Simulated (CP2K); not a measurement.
# C2H6Si (SMILES C[Si]C) at GFN1-xTB

What is the energy change on altering one bond length of C2H6Si at GFN1-xTB? 

The results are computed with CP2K 2026.2.

1 further run of the same task is left out (set aside as unsound or not needed). Runs told in other sessions of the task aren't counted.

## Step 1: The molecule

C2H6Si has 9 atoms, charge 0, and is taken as a singlet. As SMILES, `C[Si]C`. Geometry: relaxed at PBE0-D4/def2-TZVP.

Bond lengths: C1–Si2 1.896 Å, Si2–C3 1.896 Å, C1–H4 1.102 Å, C1–H5 1.091 Å, C1–H6 1.095 Å, C3–H7 1.095 Å, C3–H8 1.091 Å, C3–H9 1.102 Å. Some angles: C1–Si2–C3 97.8°, Si2–C1–H4 105.3°, Si2–C1–H5 113.7°, Si2–C1–H6 114.0°, Si2–C3–H7 113.9°, Si2–C3–H8 113.7°, Si2–C3–H9 105.3°, H4–C1–H5 107.1°, H4–C1–H6 106.4°, H5–C1–H6 109.8°.

## Step 2: The energy at GFN1-xTB

File qs.inp:

```
&GLOBAL
 PROJECT qs
 RUN_TYPE ENERGY
 PRINT_LEVEL MEDIUM
&END GLOBAL

&FORCE_EVAL
 METHOD QS
 &DFT
  &QS
   METHOD XTB
   EPS_DEFAULT 1.0E-10
   &XTB
    GFN_TYPE 1
    CHECK_ATOMIC_CHARGES F
   &END XTB
  &END QS
  # isolated system
  &POISSON
   PERIODIC NONE
   POISSON_SOLVER ANALYTIC
  &END POISSON
  # self-consistent field
  &SCF
   SCF_GUESS ATOMIC
   EPS_SCF 1.0E-06
   MAX_SCF 40
   &OT
    MINIMIZER DIIS
    PRECONDITIONER FULL_SINGLE_INVERSE
   &END OT
   &OUTER_SCF
    EPS_SCF 1.0E-06
    MAX_SCF 10
   &END OUTER_SCF
  &END SCF
  &PRINT
   &MOMENTS
    PERIODIC F
    REFERENCE COM
    MAX_MOMENT 1
   &END MOMENTS
   &MO_CUBES
    NLUMO 1
    NHOMO -1
    WRITE_CUBE F
   &END MO_CUBES
   &HIRSHFELD OFF
   &END HIRSHFELD
  &END PRINT
 &END DFT
 &SUBSYS
  # vacuum box
  &CELL
   ABC 18.5 19.9 19
   PERIODIC NONE
  &END CELL
  &COORD
   UNIT bohr
   C     -0.9966416     1.9791102    -1.5217964
   Si     1.6947064    -0.3773783    -1.7249420
   C      1.1374262    -2.0208731     1.4097357
   H     -2.7036312     0.9078244    -2.0450616
   H     -0.8309126     3.5432365    -2.8553762
   H     -1.3294223     2.7149695     0.3828585
   H     -0.8609592    -2.2544433     1.8916159
   H      2.1125248    -3.8297190     1.5822677
   H      1.9441502    -0.7502213     2.8480062
  &END COORD
  &TOPOLOGY
   &CENTER_COORDINATES
   &END CENTER_COORDINATES
  &END TOPOLOGY
 &END SUBSYS
&END FORCE_EVAL
```

Started as:

```console
OMP_NUM_THREADS=1 cp2k.psmp qs.inp > qs.out
```

Standard output:

```text
CP2K| version string:                                       CP2K version 2026.2
[...]
 GLOBAL| Method name                                                        CP2K
[...]
 GLOBAL| Run type                                                         ENERGY
[...]
                             - Atoms:                                          9
[...]
                             - Spherical basis functions:                     29
[...]
 Number of electrons:                                                         18
[...]
     1 OT DIIS     0.80E-01    0.0     0.01706798        -9.2218421293 -9.22E+00
[...]
    10 OT DIIS     0.80E-01    0.0     0.00000050        -9.2261399317 -2.86E-11
  *** SCF run converged in    10 steps ***
[...]
 TB_DIPOLE| Moment [Debye]          0.51554854      -0.11349264      -0.53084893
 TB_DIPOLE| Derivative [a.u.]       0.00000000       0.00000000       0.00000000
[...]
 ENERGY| Total FORCE_EVAL ( QS ) energy [hartree]             -9.226139931716865
[...]
```

Wall time 0.42 s (1 thread of Arm Neoverse V1, shared host); peak memory 0.15 GiB.

## Step 3: The distorted shape, same level

File molecule.inp:

```
&FORCE_EVAL
  METHOD QS
  &DFT
    CHARGE 0
    MULTIPLICITY 1
    &QS
      METHOD XTB
      EPS_DEFAULT 1.0E-10
      &XTB
        GFN_TYPE 1
        CHECK_ATOMIC_CHARGES F
      &END XTB
    &END QS
    &POISSON
      PERIODIC NONE
      POISSON_SOLVER ANALYTIC
    &END POISSON
    &SCF
      SCF_GUESS ATOMIC
      EPS_SCF 1.0E-06
      MAX_SCF 40
      &OT ON
        MINIMIZER DIIS
        PRECONDITIONER FULL_SINGLE_INVERSE
      &END OT
      &OUTER_SCF
        EPS_SCF 1.0E-06
        MAX_SCF 10
      &END OUTER_SCF
    &END SCF
    &PRINT
      &MOMENTS
        PERIODIC F
        REFERENCE COM
        MAX_MOMENT 1
      &END MOMENTS
      &MO_CUBES
        NLUMO 1
        NHOMO -1
        WRITE_CUBE F
      &END MO_CUBES
      &HIRSHFELD OFF
      &END HIRSHFELD
    &END PRINT
  &END DFT
  &SUBSYS
    &CELL
      ABC [angstrom] 18.6 19.9 19.2
      PERIODIC NONE
    &END CELL
    &COORD
      UNIT bohr
      C     -1.2386229     1.5979713    -1.9532153
      Si     1.4527251    -0.7585172    -2.1563608
      C      0.8954448    -2.4020120     0.9783169
      H     -2.9456125     0.5266856    -2.4764804
      H     -1.0728939     3.1620976    -3.2867950
      H     -1.5714036     2.3338307    -0.0485603
      H     -1.1029405    -2.6355821     1.4601970
      H      1.8705435    -4.2108578     1.1508489
      H      1.9441502    -0.7502213     2.8480062
    &END COORD
    &TOPOLOGY
      &CENTER_COORDINATES
      &END CENTER_COORDINATES
    &END TOPOLOGY
  &END SUBSYS
&END FORCE_EVAL

&GLOBAL
  PROJECT_NAME molecule
  RUN_TYPE ENERGY
  PRINT_LEVEL MEDIUM
&END GLOBAL
```

Started as:

```console
OMP_NUM_THREADS=1 cp2k.psmp molecule.inp > molecule.out
```

Standard output:

```text
CP2K| version string:                                       CP2K version 2026.2
[...]
 GLOBAL| Method name                                                        CP2K
[...]
 GLOBAL| Run type                                                         ENERGY
[...]
                             - Atoms:                                          9
[...]
                             - Spherical basis functions:                     29
[...]
 Number of electrons:                                                         18
[...]
     1 OT DIIS     0.80E-01    0.0     0.01656495        -9.1883789029 -9.19E+00
[...]
    10 OT DIIS     0.80E-01    0.0     0.00000084        -9.1923590054 -2.10E-10
  *** SCF run converged in    10 steps ***
[...]
 TB_DIPOLE| Moment [Debye]          0.47148400      -0.22824241      -0.57886761
 TB_DIPOLE| Derivative [a.u.]       0.00000000       0.00000000       0.00000000
[...]
 ENERGY| Total FORCE_EVAL ( QS ) energy [hartree]             -9.192359005411362
[...]
```

Run time: 0.42 s. Hardware: 1 thread of Arm Neoverse V1, shared host; peak memory 0.15 GiB.

## Step 4: Outcome

At GFN1-xTB:

| quantity | value |
| --- | --- |
| first shape: total energy | -9.22614 Eh |
| first shape: dipole moment (from atomic charges alone) | 0.75 D |
| first shape: HOMO energy | -9.64 eV |
| first shape: dispersion energy | -6.42 kJ/mol |
| distorted shape: total energy | -9.19236 Eh |
| distorted shape: dipole moment (from atomic charges alone) | 0.78 D |
| distorted shape: HOMO energy | -9.66 eV |
| distorted shape: dispersion energy | -6.84 kJ/mol |
| energy change with the C3–H9 bond stretched from 1.102 to 1.432 Å | 0.919 eV |

With the C3–H9 bond stretched from 1.102 to 1.432 Å the energy rises by 0.92 eV (88.7 kJ/mol). The first shape isn't relaxed at this level, so the change isn't measured from a minimum. The dipole (first shape) comes from point charges on the atoms alone, without atomic dipoles, so it is partial. The dipole (distorted shape) comes from point charges on the atoms alone, without atomic dipoles, so it is partial.
